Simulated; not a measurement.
Born–Oppenheimer molecular dynamics of BH₄NO (7 atoms, charge 0, multiplicity 1). It starts from a relaxed structure.

The calculation used an electronic-structure code, RKS BLYP-D4/def2-SVP.

* ensemble: NVT, Langevin thermostat
* time step: 0.5 fs
* steps asked: 300
* set temperature: 400 K
* friction: 0.05 /fs
* seed: 417092

First frame:

```xyz
7
Properties=species:S:1:pos:R:3
B 0.099 -0.198 0.149
N -0.026 0.045 1.533
H -0.927 0.134 1.999
H 0.779 0.148 2.153
O 1.364 -0.301 -0.399
H 1.332 -0.468 -1.356
H -0.910 -0.311 -0.528
```

(1) What does the run give?

(2) What happens to the structure?

(3) How do temperature and energy run in time?

Answers

(1) All steps were run.

```json
{"steps done": "300", "time covered": "150 fs", "mean temperature over the second half": "365 K", "spread of the potential energy over the second half": "10.3 meV per atom", "mean potential energy of the second half above the start": "35.8 meV per atom"}
```

A run of 0.15 ps of so small a system gives no equilibrium averages.

(2) The same pairs are bonded in the first frame and the last. Pairs count as bonded within 1.25 times the sum of covalent radii (0.12 Å more for H–H). Another seed would give other details.

(3) 
```tsv
time (fs)	T (K)	potential energy less start (eV)
0	343	0.000
7.5	225	0.157
15	345	0.200
22.5	545	0.067
30	316	0.151
37.5	238	0.195
45	189	0.302
52.5	359	0.315
60	561	0.147
67.5	418	0.313
75	339	0.308
82.5	351	0.341
90	465	0.221
97.5	278	0.272
105	224	0.228
112.5	386	0.083
120	238	0.273
127.5	371	0.361
135	285	0.291
142.5	396	0.248
150	390	0.283
```

Run time: 2.9 min on 1 thread of Intel(R) Xeon(R) 6975P-C (Granite Rapids), on a shared host, peak memory 0.12 GiB.
